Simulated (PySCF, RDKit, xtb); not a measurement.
**CH2OSi: a search for the lowest isomer**

Given the formula CH2OSi and nothing else, which arrangement of the atoms is the most stable in the gas at 298.15 K, and what are its properties?

Plan: many cheap relaxations first (GFN2-xTB), then density-functional screening, relaxation at B3LYP/6-31G*, vibrations (at GFN2-xTB) and a final energy. The numbers are computed, not measured.

1 further run of the same task is left out (set aside as unsound or not needed).

### Step 1. Possible bonding patterns

All bonding patterns within simple valence rules are listed by program: one Lewis structure each, at most two rings and one unusual centre or charged pair. O–O, O–halogen and N–halogen bonds and N–N–N chains are not drawn. That gives 16 candidates.

c044 OC#[SiH]; c068 C1O[Si]1; c096 O=C[SiH] (triplet); c124 [C+]#[SiH-]O; c153 C1=[Si-][OH+]1; c170 [C]1O[SiH2]1 (triplet); c205 OC=[Si] (triplet); c224 O=C=[SiH2]; c311 C1O[Si]1 (triplet); c370 OC=[Si]; c460 C#[Si]O; c467 [C]1O[SiH2]1; c621 C1=[SiH]O1; c652 O=C[SiH]; c697 [CH+]=[SiH-]=O; c821 C=[Si]=O.

Candidates are built by distance geometry, with a force field where one applies, in up to four conformers (letters a to d). 10 starts with atoms placed at random are added, to find patterns that the rules miss.

### Step 2. Cheap relaxation of all starts

All 30 starts are relaxed the same way. One of them, c370a (enumerated, embedded by distance geometry and MMFF94), in full:

start.xyz

```xyz
5
c370a
C     -1.372054    -0.321661    -1.791804
O     -2.308653    -1.144515    -1.116784
Si    -1.495265     1.451176    -1.769565
H     -2.143422    -2.030983    -1.226392
H     -0.618593    -0.930090    -2.356226
```

Started as:

```console
$ xtb start.xyz --gfn 2 --opt
```

Standard output (excerpt; [...] marks lines left out):

```text
* xtb version 6.7.1
[...]
          :  # basis functions                  20          :
[...]
          :  # electrons                        16          :
[...]
          :  Hamiltonian                  GFN2-xTB          :
[...]
          :  net charge                          0          :
          :  unpaired electrons                  0          :
[...]
   *** convergence criteria satisfied after 14 iterations ***
[...]
   *** GEOMETRY OPTIMIZATION CONVERGED AFTER 6 ITERATIONS ***
[...]
   *** convergence criteria satisfied after 3 iterations ***
[...]
         ::                     SUMMARY                     ::
         :::::::::::::::::::::::::::::::::::::::::::::::::::::
         :: total energy              -8.830975787573 Eh    ::
         :: gradient norm              0.000472881654 Eh/a0 ::
         :: HOMO-LUMO gap              1.687311176337 eV    ::
         ::.................................................::
         :: SCC energy                -8.900414263202 Eh    ::
         :: -> isotropic ES            0.024180824975 Eh    ::
         :: -> anisotropic ES         -0.000044230051 Eh    ::
         :: -> anisotropic XC         -0.008473330898 Eh    ::
         :: -> dispersion             -0.002127338867 Eh    ::
         :: repulsion energy           0.069438475629 Eh    ::
         :: add. restraining           0.000000000000 Eh    ::
         :: total charge              -0.000000000000 e     ::
         :::::::::::::::::::::::::::::::::::::::::::::::::::::
[...]
         8        2.0000           -0.2893650              -7.8740 (HOMO)
         9                         -0.2273574              -6.1867 (LUMO)
[...]
     #   Z          covCN         q      C6AA      α(0)
     1   6          2.660    -0.084    30.077     8.973
     2   8          1.658    -0.448    21.798     6.303
     3  14          0.888     0.277   230.100    32.963
     4   1          0.806     0.272     0.810     1.414
     5   1          0.925    -0.017     3.376     2.873
[...]
     #   Z sym  total        # sym  WBO       # sym  WBO       # sym  WBO
 ---------------------------------------------------------------------------
     1   6      3.832 --     3      1.860     2      1.001     5      0.969
     2   8      2.036 --     1      1.001     4      0.914     3      0.113
     3  14      2.006 --     1      1.860     2      0.113
     4   1      0.926 --     2      0.914
     5   1      1.000 --     1      0.969
 ---------------------------------------------------------------------------
[...]
molecular dipole:
                 x           y           z       tot (Debye)
 q only:        0.354       0.731      -0.275
   full:        0.411       0.154      -0.306       1.360
molecular quadrupole (traceless):
[...]
          | TOTAL ENERGY               -8.830975787573 Eh   |
          | GRADIENT NORM               0.000472881654 Eh/α |
          | HOMO-LUMO GAP               1.687311176337 eV   |
           -------------------------------------------------
[...]
```

### Step 3. What the search left

30 of the 30 relaxations converged; the search merged 14 into others by its test of bonds and energy. 16 distinct structures remain:

| label | start | SMILES after | spin | energy (kcal/mol) | note |
| --- | --- | --- | --- | --- | --- |
| c821a | drawn | C=[Si]=O | singlet | 0.0 |  |
| c421 | random and drawn | C1O[Si]1 | singlet | 28.9 |  |
| c224a | drawn and random | O=C=[SiH2] | singlet | 56.5 |  |
| c460a | drawn | C#[Si]O | singlet | 58.1 |  |
| c652a | drawn | O=C[SiH] | singlet | 59.6 |  |
| c621a | drawn | C1=[SiH]O1 | singlet | 62.3 |  |
| c467a | drawn and random | [C]1O[SiH2]1 | singlet | 63.4 |  |
| c988 | random and drawn | OC=[Si] | singlet | 69.9 |  |
| c742 | random | OC=[Si] | singlet | 70.1 |  |
| c311b | drawn | [CH2]O[Si] | triplet | 75.5 | bonds changed |
| c096a | drawn | O=C[SiH] | triplet | 86.9 |  |
| c458 | random and drawn | OC#[SiH] | singlet | 88.9 |  |
| c124a | drawn | [C][SiH][OH] ‡ | singlet | 95.8 |  |
| c495 | random | [CH2].[O][Si] ‡ | singlet | 99.3 | fell apart |
| c170a | drawn | [C]1O[SiH2]1 | triplet | 106.6 |  |
| c205b | drawn | [OH][CH][Si] ‡ | triplet | 108.7 |  |

‡ marks the bonded skeleton alone, with all bonds drawn single: no Lewis structure was assigned that passes a check against the bond lengths.

GFN2-xTB has no spin polarisation, so it can't rank spin states and is rough for open shells.

### Step 4. Second filter: single points

A choice of the minima (the low ones first, few conformers of a pattern, up to a cap) and the lowest that fell apart get a single point at r2SCAN-D4/def2-SVP on the tight-binding geometry, and one at HF/STO-3G for comparison. Some singlets are also tried as triplets at the same geometry (label ending in t). The first, c821a:

run.py

```python
from pyscf import gto, dft

system = gto.M(
    atom=[
    ('C', (-2.048286, -1.244205, -1.637279)),
    ('O', (-0.106894, 1.297084, -2.183340)),
    ('Si', (-1.033508, 0.163540, -1.850934)),
    ('H', (-1.768390, -1.986895, -0.903858)),
    ('H', (-3.112816, -1.159196, -1.804223)),
],
    verbose=3,
    max_memory=3720,
    basis='def2-svp',
    charge=0,
)

calc0 = dft.RKS(system)
calc0.xc = 'r2scan'
calc0 = calc0.density_fit(auxbasis='def2-universal-jkfit')
calc0.conv_tol = 1e-09
calc0.max_cycle = 100
calc0.disp = 'd4'
calc0.grids.level = 3
calc0.kernel()
if not calc0.converged:
    calc0 = calc0.newton().run(calc0.mo_coeff, calc0.mo_occ)

etot = calc0.e_tot
print('E(%s) = %.9f' % ('R2SCAN', etot))
```

Started as:

```console
$ OMP_NUM_THREADS=2 python run.py
```

Standard output:

```text
converged SCF energy = -403.680499428426
E(R2SCAN) = -403.680499428
```

Wall time 3.3 s (2 threads of Arm Neoverse V2, shared host); peak memory 0.29 GiB.

Relative energies in kcal/mol, each column from its lowest structure that stays in one piece:

| label | SMILES | spin | GFN2-xTB | HF/STO-3G | r2SCAN-D4/def2-SVP |
| --- | --- | --- | --- | --- | --- |
| c421 | C1O[Si]1 | singlet | 28.9 | 0.0 | 0.0 |
| c224a | O=C=[SiH2] | singlet | 56.5 | 34.5 | 9.3 |
| c821a | C=[Si]=O | singlet | 0.0 | 88.7 | 12.8 |
| c224at | O=C=[SiH2] | triplet | – | – | 46.7 |
| c460a | C#[Si]O | singlet | 58.1 | 140.8 | 53.6 |
| c421t | C1O[Si]1 | triplet | – | – | 56.9 |
| c821at | C=[Si]=O | triplet | – | – | 63.8 |
| c495 | [CH2].[O][Si] ‡ | singlet | 99.3 | 113.7 | 86.8 |

‡ marks the bonded skeleton alone, with all bonds drawn single: no Lewis structure was assigned that passes a check against the bond lengths.

### Step 5. Relaxing the best candidates

3 candidates are relaxed at B3LYP/6-31G* (chosen among the lowest in one piece). The first, c421:

job.py

```python
# C1O[Si]1
from pyscf import gto, dft
from pyscf.geomopt.geometric_solver import kernel as optimise

mol = gto.Mole()
mol.atom = [
    ('C', (-0.290241, 0.469812, 0.136254)),
    ('O', (1.032943, 0.183954, -0.415975)),
    ('Si', (-0.052846, -0.406767, -1.510761)),
    ('H', (-0.441558, -0.063029, 1.068014)),
    ('H', (-0.451448, 1.538920, 0.214008)),
]
mol.max_memory = 3720
mol.basis = '6-31g*'
mol.verbose = 3
mol.charge = 0
mol.build()

calc0 = dft.RKS(mol, xc='b3lyp')
calc0 = calc0.density_fit(auxbasis='def2-universal-jkfit')
calc0.conv_tol = 1e-09
calc0.grids.level = 3
calc0.max_cycle = 100
converged, mol_eq = optimise(calc0, maxsteps=120, convergence_set='GAU')
print('converged:', converged)
print(mol_eq.tostring())

calc0.reset(mol_eq)
mol = mol_eq
calc0.kernel()
if not calc0.converged:
    calc0 = calc0.newton().run(calc0.mo_coeff, calc0.mo_occ)
etot = calc0.e_tot
print('E(%s) = %.9f' % ('B3LYP', etot))
```

Started as:

```console
$ OMP_NUM_THREADS=2 python job.py
```

Standard output:

```text
#|     Arguments passed to driver run_optimizer():      |#
convergence_set           GAU
maxiter                   120
----------------------------------------------------------
Custom engine selected.
Bonds will be generated from interatomic distances less than 1.20 times sum of covalent radii
15 internal coordinates being used (instead of 15 Cartesians)
Internal coordinate system (atoms numbered from 1):
Distance 1-2
Distance 1-3
Distance 1-4
Distance 1-5
Distance 2-3
Angle 2-1-3
Angle 2-1-4
Angle 2-1-5
Angle 3-1-5
Angle 4-1-5
Angle 1-2-3
Angle 1-3-2
Out-of-Plane 1-3-4-5
Dihedral 4-1-2-3
Dihedral 5-1-2-3
Dihedral 4-1-3-2
Dihedral 5-1-3-2
Translation-X 1-5
Translation-Y 1-5
Translation-Z 1-5
Rotation-A 1-5
Rotation-B 1-5
Rotation-C 1-5
> ===== Optimization Info: ====
> Job type: Energy minimization
> Maximum number of optimization cycles: 120
> Initial / maximum trust radius (Angstrom): 0.100 / 0.300
> Convergence Criteria:
> Will converge when all 5 criteria are reached:
>  |Delta-E| < 1.00e-06
>  RMS-Grad  < 3.00e-04
>  Max-Grad  < 4.50e-04
>  RMS-Disp  < 1.20e-03
>  Max-Disp  < 1.80e-03
> === End Optimization Info ===

Geometry optimization cycle 1
Cartesian coordinates (Angstrom)
 Atom        New coordinates             dX        dY        dZ
   C  -0.290241   0.469812   0.136254    0.000000  0.000000  0.000000
   O   1.032943   0.183954  -0.415975    0.000000  0.000000  0.000000
  Si  -0.052846  -0.406767  -1.510761    0.000000  0.000000  0.000000
   H  -0.441558  -0.063029   1.068014    0.000000  0.000000  0.000000
   H  -0.451448   1.538920   0.214008    0.000000  0.000000  0.000000

WARN: Mole.unit (angstrom) is changed to Bohr

converged SCF energy = -403.971580032391
--------------- DFRKS_Scanner gradients ---------------
         x                y                z
0 C     0.0012749074    -0.0005169319    -0.0009164767
1 O    -0.0194565277    -0.0023066951    -0.0040275331
2 Si     0.0103302883     0.0052557890     0.0097480705
3 H     0.0039013435     0.0016711151    -0.0039432902
4 H     0.0039731618    -0.0041505390    -0.0008357838
----------------------------------------------
cycle 1: E = -403.971580032  dE = -403.972  norm(grad) = 0.0264475
Step    0 : Gradient = 1.183e-02/2.000e-02 (rms/max) Energy = -403.9715800324
Hessian Eigenvalues: 4.11953e-02 5.00000e-02 5.00000e-02 ... 3.55059e-01 3.55182e-01 3.84662e-01

Geometry optimization cycle 2
Cartesian coordinates (Angstrom)
 Atom        New coordinates             dX        dY        dZ
   C  -0.274346   0.474948   0.141399    0.015895  0.005136  0.005145
   O   1.057760   0.181407  -0.426196    0.024817 -0.002547 -0.010221
  Si  -0.063228  -0.409187  -1.510640   -0.010382 -0.002420  0.000121
   H  -0.457448  -0.067980   1.069951   -0.015890 -0.004951  0.001937
   H  -0.467115   1.546203   0.215704   -0.015667  0.007283  0.001696
converged SCF energy = -403.972333132581
--------------- DFRKS_Scanner gradients ---------------
         x                y                z
0 C     0.0004604150     0.0010725668     0.0012997674
1 O    -0.0045254705    -0.0021426757    -0.0040274105
2 Si     0.0043299066     0.0012765827     0.0028723220
3 H    -0.0001791952    -0.0006203613    -0.0000185785
4 H    -0.0000705050     0.0003648211    -0.0001195344
----------------------------------------------
cycle 2: E = -403.972333133  dE = -0.0007531  norm(grad) = 0.00857557
Step    1 : Displace = 1.858e-02/2.711e-02 (rms/max) Trust = 1.000e-01 (=) Grad = 3.835e-03/6.426e-03 (rms/max) E (change) = -403.9723331326 (-7.531e-04) Quality = 1.107
Hessian Eigenvalues: 4.25299e-02 4.99810e-02 5.00000e-02 ... 3.52541e-01 3.55068e-01 3.89619e-01

Geometry optimization cycle 3
Cartesian coordinates (Angstrom)
 Atom        New coordinates             dX        dY        dZ
   C  -0.274315   0.472756   0.140046    0.000031 -0.002193 -0.001354
   O   1.062099   0.182153  -0.422914    0.004339  0.000747  0.003282
  Si  -0.067017  -0.405596  -1.513892   -0.003789  0.003591 -0.003251
   H  -0.456759  -0.064275   1.072125    0.000688  0.003705  0.002175
   H  -0.469379   1.543470   0.214364   -0.002265 -0.002733 -0.001340
converged SCF energy = -403.972402599674
--------------- DFRKS_Scanner gradients ---------------
         x                y                z
0 C    -0.0005912903     0.0005151752     0.0006676589
1 O    -0.0003140735    -0.0007692864    -0.0011368498
2 Si     0.0010306848     0.0001994353     0.0002107309
3 H    -0.0000082468    -0.0000087717     0.0002258016
4 H    -0.0001068481     0.0000149209     0.0000369781
----------------------------------------------
cycle 3: E = -403.9724026  dE = -6.94671e-05  norm(grad) = 0.0020626
Step    2 : Displace = 4.575e-03/5.763e-03 (rms/max) Trust = 1.414e-01 (+) Grad = 9.224e-04/1.408e-03 (rms/max) E (change) = -403.9724025997 (-6.947e-05) Quality = 1.169
Hessian Eigenvalues: 4.50605e-02 4.98122e-02 5.00000e-02 ... 3.54781e-01 3.57693e-01 3.74185e-01

Geometry optimization cycle 4
Cartesian coordinates (Angstrom)
 Atom        New coordinates             dX        dY        dZ
   C  -0.273675   0.473257   0.139563    0.000640  0.000502 -0.000482
   O   1.062922   0.185309  -0.422094    0.000823  0.003155  0.000819
  Si  -0.068882  -0.405347  -1.512689   -0.001866  0.000249  0.001203
   H  -0.457113  -0.065199   1.070347   -0.000353 -0.000923 -0.001779
   H  -0.469369   1.543857   0.214270    0.000011  0.000387 -0.000094
converged SCF energy = -403.972408430257
--------------- DFRKS_Scanner gradients ---------------
         x                y                z
0 C    -0.0005345043     0.0000910126     0.0003179060
1 O     0.0004268474    -0.0000821355    -0.0001994773
2 Si     0.0000263580    -0.0000506056    -0.0000131381
3 H     0.0000060816    -0.0000601709    -0.0000524660
4 H     0.0000872229     0.0000535144    -0.0000483269
----------------------------------------------
cycle 4: E = -403.97240843  dE = -5.83058e-06  norm(grad) = 0.000804005
Step    3 : Displace = 1.876e-03/2.461e-03 (rms/max) Trust = 2.000e-01 (+) Grad = 3.596e-04/6.285e-04 (rms/max) E (change) = -403.9724084303 (-5.831e-06) Quality = 1.017
Hessian Eigenvalues: 4.69640e-02 4.88990e-02 5.00000e-02 ... 3.46134e-01 3.56996e-01 3.65611e-01

Geometry optimization cycle 5
Cartesian coordinates (Angstrom)
 Atom        New coordinates             dX        dY        dZ
   C  -0.273473   0.473536   0.139369    0.000201  0.000279 -0.000194
   O   1.062642   0.186352  -0.421908   -0.000280  0.001043  0.000187
  Si  -0.069077  -0.404174  -1.513051   -0.000195  0.001172 -0.000363
   H  -0.456730  -0.064648   1.070373    0.000383  0.000551  0.000027
   H  -0.470231   1.543876   0.214325   -0.000862  0.000018  0.000055
converged SCF energy = -403.972409082929
--------------- DFRKS_Scanner gradients ---------------
         x                y                z
0 C    -0.0003027623     0.0000258711     0.0000758778
1 O     0.0002625435    -0.0000370964    -0.0000155108
2 Si    -0.0000479228    -0.0000067365     0.0000002971
3 H     0.0000345370    -0.0000106202    -0.0000274074
4 H     0.0000656785    -0.0000199088    -0.0000286997
----------------------------------------------
cycle 5: E = -403.972409083  dE = -6.52673e-07  norm(grad) = 0.000422576
Step    4 : Displace = 4.359e-04/4.768e-04 (rms/max) Trust = 2.828e-01 (+) Grad = 1.890e-04/3.132e-04 (rms/max) E (change) = -403.9724090829 (-6.527e-07) Quality = 1.244
Hessian Eigenvalues: 4.69640e-02 4.88990e-02 5.00000e-02 ... 3.46134e-01 3.56996e-01 3.65611e-01
Converged! =D

converged: True
C          -0.27347347        0.47353648        0.13936916
O           1.06264175        0.18635152       -0.42190771
Si         -0.06907729       -0.40417420       -1.51305149
H          -0.45672952       -0.06464792        1.07037345
H          -0.47023073        1.54387554        0.21432471
converged SCF energy = -403.972409082969
E(B3LYP) = -403.972409083
```

Wall time 8.4 s (2 threads of Arm Neoverse V2, shared host); peak memory 0.53 GiB.

Energy change by step (eV): 0.0000, -0.0205, -0.0224, -0.0225, -0.0226.

After the run. Bond lengths: C1–O2 1.477 Å, C1–Si3 1.882 Å, O2–Si3 1.679 Å, C1–H4 1.091 Å, C1–H5 1.091 Å. Angles: C1–O2–Si3 72.9°, O2–C1–Si3 58.5°, C1–Si3–O2 48.6°, O2–C1–H4 112.3°, O2–C1–H5 112.3°, Si3–C1–H4 122.5°, Si3–C1–H5 122.5°, H4–C1–H5 113.3°.

### Step 6. After refinement

| label | spin | r2SCAN-D4/def2-SVP (kcal/mol) | B3LYP/6-31G*, relaxed (kcal/mol) | time |
| --- | --- | --- | --- | --- |
| c421 | singlet | 0.0 | 0.0 | 8.4 s |
| c224a | singlet | 9.3 | 3.7 | 13 s |
| c821a | singlet | 12.8 | 18.0 | 17 s |

c421: Bond lengths: C1–O2 1.477 Å, C1–Si3 1.882 Å, O2–Si3 1.679 Å, C1–H4 1.091 Å, C1–H5 1.091 Å. Angles: C1–O2–Si3 72.9°, O2–C1–Si3 58.5°, C1–Si3–O2 48.6°, O2–C1–H4 112.3°, O2–C1–H5 112.3°, Si3–C1–H4 122.5°, Si3–C1–H5 122.5°, H4–C1–H5 113.3°.

c224a: Bond lengths: C1–O2 1.148 Å, C1–Si3 1.891 Å, Si3–H4 1.513 Å, Si3–H5 1.512 Å. Angles: O2–C1–Si3 167.4°, C1–Si3–H4 89.4°, C1–Si3–H5 89.5°, H4–Si3–H5 99.1°.

c821a: Bond lengths: C1–Si3 1.715 Å, O2–Si3 1.527 Å, C1–H4 1.088 Å, C1–H5 1.088 Å. Angles: C1–Si3–O2 161.8°, Si3–C1–H4 116.8°, Si3–C1–H5 116.9°, H4–C1–H5 115.6°.

### Step 7. Vibrations and thermal terms

The lowest few go on as finalists. In this search the thermal terms come from GFN2-xTB at its own nearest minimum. The first, c421:

start.xyz

```xyz
5
c421
C     -0.273473     0.473536     0.139369
O      1.062642     0.186352    -0.421908
Si    -0.069077    -0.404174    -1.513051
H     -0.456730    -0.064648     1.070373
H     -0.470231     1.543876     0.214325
```

Started as:

```console
$ xtb start.xyz --gfn 2 --ohess tight
```

Standard output (excerpt; [...] marks lines left out):

```text
* xtb version 6.7.1
[...]
          :  # basis functions                  20          :
[...]
          :  # electrons                        16          :
[...]
          :  Hamiltonian                  GFN2-xTB          :
[...]
          :  net charge                          0          :
          :  unpaired electrons                  0          :
[...]
   *** convergence criteria satisfied after 14 iterations ***
[...]
   *** GEOMETRY OPTIMIZATION CONVERGED AFTER 6 ITERATIONS ***
[...]
   *** convergence criteria satisfied after 3 iterations ***
[...]
         ::                     SUMMARY                     ::
         :::::::::::::::::::::::::::::::::::::::::::::::::::::
         :: total energy              -8.896397222801 Eh    ::
         :: gradient norm              0.000180900044 Eh/a0 ::
         :: HOMO-LUMO gap              2.942763947716 eV    ::
         ::.................................................::
         :: SCC energy                -8.960597955787 Eh    ::
         :: -> isotropic ES            0.027080098741 Eh    ::
         :: -> anisotropic ES         -0.002806532107 Eh    ::
         :: -> anisotropic XC         -0.001605941133 Eh    ::
         :: -> dispersion             -0.002050998445 Eh    ::
         :: repulsion energy           0.064200732986 Eh    ::
         :: add. restraining           0.000000000000 Eh    ::
         :: total charge              -0.000000000000 e     ::
         :::::::::::::::::::::::::::::::::::::::::::::::::::::
[...]
         8        2.0000           -0.3529769              -9.6050 (HOMO)
         9                         -0.2448323              -6.6622 (LUMO)
[...]
     #   Z          covCN         q      C6AA      α(0)
     1   6          3.571    -0.048    22.277     6.866
     2   8          1.612    -0.402    20.907     6.171
     3  14          1.646     0.433   183.859    28.837
     4   1          0.925     0.009     2.913     2.669
     5   1          0.925     0.009     2.913     2.669
[...]
          | TOTAL ENERGY               -8.896397222801 Eh   |
          | TOTAL ENTHALPY             -8.863219482376 Eh   |
          | TOTAL FREE ENERGY          -8.892438822698 Eh   |
          | GRADIENT NORM               0.000180885168 Eh/α |
[...]
```

### Step 8. Zero-point energy and free-energy terms

As xtb prints them, at 298.15 K, with its own treatment of low modes:

| label | SMILES | spin | lowest mode (cm⁻¹) | zero-point (kcal/mol) | G − E (kcal/mol) |
| --- | --- | --- | --- | --- | --- |
| c421 | C1O[Si]1 | singlet | 673 | 18.2 | 2.5 |
| c224a | [O][C][SiH2] ‡ | singlet | 225 | 13.8 | -2.4 |
| c821a | C=[Si]=O | singlet | 242 | 16.8 | 1.1 |

‡ marks the bonded skeleton alone, with all bonds drawn single: no Lewis structure was assigned that passes a check against the bond lengths.

### Step 9. Last filter: a higher level

Each finalist gets a single point at CCSD(T)/def2-TZVP.

c421, CCSD(T)/def2-TZVP:

run.py

```python
# C1O[Si]1
from pyscf import gto, scf, cc

system = gto.M(
    atom='''
C       -0.273473       0.473536       0.139369
O        1.062642       0.186352      -0.421908
Si      -0.069077      -0.404174      -1.513051
H       -0.456730      -0.064648       1.070373
H       -0.470231       1.543876       0.214325
''',
    verbose=3,
    basis='def2-tzvp',
    max_memory=3720,
)

calc0 = scf.RHF(system)
calc0.max_cycle = 100
calc0.conv_tol = 1e-09
calc0.kernel()
if not calc0.converged:
    calc0 = calc0.newton().run(calc0.mo_coeff, calc0.mo_occ)

mycc = cc.CCSD(calc0, frozen=7)
mycc.kernel()
e_t = mycc.ccsd_t()
e_final = mycc.e_tot + e_t
print(f'total energy: {e_final:.8f} hartree')
```

Started as:

```console
$ OMP_NUM_THREADS=2 python run.py
```

Standard output:

```text
converged SCF energy = -402.828885923064
E(CCSD) = -403.3433915335024  E_corr = -0.514505610438867
CCSD(T) correction = -0.0238554498554751
total energy: -403.36724698 hartree
```

Wall time 25 s (2 threads of Arm Neoverse V2, shared host); peak memory 0.82 GiB.

(Continued in part 2 of 2.)
